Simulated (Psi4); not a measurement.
# B3LYP/6-311+G(d,p) (ints tolerance 1e-10, sweep point 5) run of HNO2 (nitrous acid)

Aim: the vertical ionisation energy of HNO2 (nitrous acid) at B3LYP/6-311+G** (ints tolerance 1e-10, sweep point 5), from 2 runs. Input form: a Python script.

Program for the calculation: Psi4 1.11.

4 further runs of the same task are left out: 4 set aside as unsound or not needed.

## (1) Starting point

The species is HNO2 (4 atoms), meant as a singlet with charge 0. SMILES: `O=NO`. The coordinates come from a GFN2-xTB relaxation.

Bond lengths: O1–N2 1.181 Å, N2–O3 1.392 Å, O3–H4 0.968 Å. Angles: O1–N2–O3 113.7°, N2–O3–H4 106.9°.

## (2) A single-point energy at B3LYP/6-311+G(d,p) (ints tolerance 1e-10, sweep point 5)

calc.py reads:

```python
import psi4

psi4.set_memory(1600000000)
psi4.set_num_threads(1)
psi4.core.set_output_file('output.dat', False)

mol = psi4.geometry("""
0 1
O      0.80256669     0.08634159     2.78037294
N      0.60340845    -0.77747112     0.73185313
O     -0.67514245     0.78595599    -0.95499199
H     -0.73081378    -0.09482646    -2.55723408
units bohr
symmetry c1
""")

psi4.set_options({
    'basis': '6-311+G**',
    'puream': True,
    'scf_type': 'direct',
    'dft_radial_points': 99,
    'dft_spherical_points': 590,
    'ints_tolerance': 1e-10,
    'maxiter': 60,
})

E, wfn = psi4.energy("b3lyp", molecule=mol, return_wfn=True)
print(f'total energy {E:.8f} hartree = {E * 27.211386:.5f} eV')
```

Started as:

```console
$ python calc.py
```

output.dat:

```text
[...]
  Running in c1 symmetry.
[...]
  Nuclear repulsion =   69.815417200840841
[...]
  Multiplicity = 1
[...]
  Nalpha       = 12
  Nbeta        = 12
[...]
    Number of basis functions: 72
[...]
   @DF-RKS iter   1:  -205.63889860314953   -2.79758e-01   8.76975e-03 ADIIS/DIIS
[...]
   @RKS iter  11:  -205.77019420757892   -2.67744e-09   1.69331e-07 DIIS
[...]
    Orbital Energies [Eh]
    ---------------------
    Doubly Occupied:
       1A    -19.217962     2A    -19.214232     3A    -14.512642
       4A     -1.245312     5A     -1.087673     6A     -0.715448
       7A     -0.587255     8A     -0.526626     9A     -0.523287
      10A     -0.431064    11A     -0.374276    12A     -0.294861
[...]
  @RKS Final Energy:  -205.77019420757892
   => Energetics <=
    Nuclear Repulsion Energy =             69.8154172008408409
    One-Electron Energy =                -419.5685080327900209
    Two-Electron Energy =                 163.6694772516493117
    DFT Exchange-Correlation Energy =     -19.6865806272790707
    Empirical Dispersion Energy =           0.0000000000000000
    VV10 Nonlocal Energy =                  0.0000000000000000
    Total Energy =                       -205.7701942075789248
[...]
 Multipole Moments:
 ------------------------------------------------------------------------------------
     Multipole            Electronic (a.u.)      Nuclear  (a.u.)        Total (a.u.)
 ------------------------------------------------------------------------------------
 L = 1.  Multiply by 2.5417464519 to convert [e a0] to [Debye]
 Dipole X            :          0.3447731           -0.4668098           -0.1220367
 Dipole Y            :         -0.2293407           -0.0751991           -0.3045397
 Dipole Z            :          0.7647513           -1.6570138           -0.8922625
 Magnitude           :                                                    0.9506681
[...]
```

The script printed:

```text
total energy -205.77019421 hartree = -5599.29218 eV
```

Wall time 9.3 s (1 thread of Intel Xeon Platinum 8259CL at 2.50GHz (Skylake/Cascade Lake), shared host); peak memory 0.64 GiB.

## (3) The doublet cation, same level

hno2.py reads:

```python
import psi4

psi4.set_memory('1600 MB')
psi4.set_num_threads(1)
psi4.core.set_output_file('output.dat', False)

geom = psi4.geometry("""
1 2
O      0.80256669     0.08634159     2.78037294
N      0.60340845    -0.77747112     0.73185313
O     -0.67514245     0.78595599    -0.95499199
H     -0.73081378    -0.09482646    -2.55723408
units au
symmetry c1
""")

options = {'basis': '6-311+G**', 'reference': 'uks', 'puream': True, 'scf_type': 'direct', 'dft_radial_points': 99, 'dft_spherical_points': 590, 'ints_tolerance': 1e-10, 'maxiter': 150}
psi4.set_options(options)

result = psi4.energy('b3lyp')
print('E =', round(result, 9))
```

Started as:

```console
$ python hno2.py
```

output.dat:

```text
[...]
  Running in c1 symmetry.
[...]
  Nuclear repulsion =   69.815417200840841
[...]
  Multiplicity = 2
[...]
  Nalpha       = 12
  Nbeta        = 11
[...]
    Number of basis functions: 72
[...]
   @DF-UKS iter   1:  -205.26598624912620    9.31539e-02   7.04800e-03 ADIIS/DIIS
[...]
   @UKS iter  15:  -205.35574501853657   -3.18428e-09   5.58102e-08 DIIS
[...]
   @S^2 Observed:                7.575120722E-01
[...]
    Orbital Energies [Eh]
    ---------------------
    Alpha Occupied:
       1A    -19.638111     2A    -19.578605     3A    -14.900251
       4A     -1.622986     5A     -1.442428     6A     -1.069799
       7A     -0.954361     8A     -0.889880     9A     -0.877038
      10A     -0.789339    11A     -0.710918    12A     -0.685583
    Alpha Virtual:
      13A     -0.457275    14A     -0.256566    15A     -0.209304
      16A     -0.141898    17A     -0.107118    18A     -0.102683
      19A     -0.078933    20A     -0.036762    21A     -0.017476
      22A     -0.017245    23A      0.010140    24A      0.014558
      25A      0.023117    26A      0.075849    27A      0.112615
[...]
  @UKS Final Energy:  -205.35574501853657
   => Energetics <=
    Nuclear Repulsion Energy =             69.8154172008408409
    One-Electron Energy =                -411.0392534740801693
    Two-Electron Energy =                 155.2187228330674600
    DFT Exchange-Correlation Energy =     -19.3506315783646876
    Empirical Dispersion Energy =           0.0000000000000000
    VV10 Nonlocal Energy =                  0.0000000000000000
    Total Energy =                       -205.3557450185365667
[...]
 Multipole Moments:
 ------------------------------------------------------------------------------------
     Multipole            Electronic (a.u.)      Nuclear  (a.u.)        Total (a.u.)
 ------------------------------------------------------------------------------------
 L = 1.  Multiply by 2.5417464519 to convert [e a0] to [Debye]
 Dipole X            :          0.4018061           -0.4668098           -0.0650037
 Dipole Y            :         -0.3573913           -0.0751991           -0.4325904
 Dipole Z            :          0.7460241           -1.6570138           -0.9109897
 Magnitude           :                                                    1.0105751
[...]
```

Standard output:

```text
E = -205.355745019
```

Wall time 19 s (1 thread of Intel Xeon Platinum 8259CL at 2.50GHz (Skylake/Cascade Lake), shared host); peak memory 0.64 GiB.

## (4) Outcome

Level: B3LYP/6-311+G** (ints tolerance 1e-10, sweep point 5).

| quantity | value |
| --- | --- |
| singlet HNO2: total energy | -205.77019 Eh |
| singlet HNO2: dipole moment | 2.42 D |
| singlet HNO2: HOMO energy | -8.02 eV |
| singlet HNO2: LUMO energy | -2.78 eV |
| singlet HNO2: HOMO–LUMO gap | 5.25 eV |
| doublet cation: total energy | -205.35575 Eh |
| doublet cation: HOMO energy (highest over α and β) | -18.66 eV |
| doublet cation: LUMO energy (lowest over α and β) | -14.59 eV |
| doublet cation: ⟨S²⟩ | 0.758 |
| vertical ionisation energy (to the doublet cation) | 11.278 eV |

The vertical ionisation energy comes to 11.28 eV (260 kcal/mol). −ε(HOMO) before ionisation, 8.02 eV, is 3.25 eV below this ionisation energy.
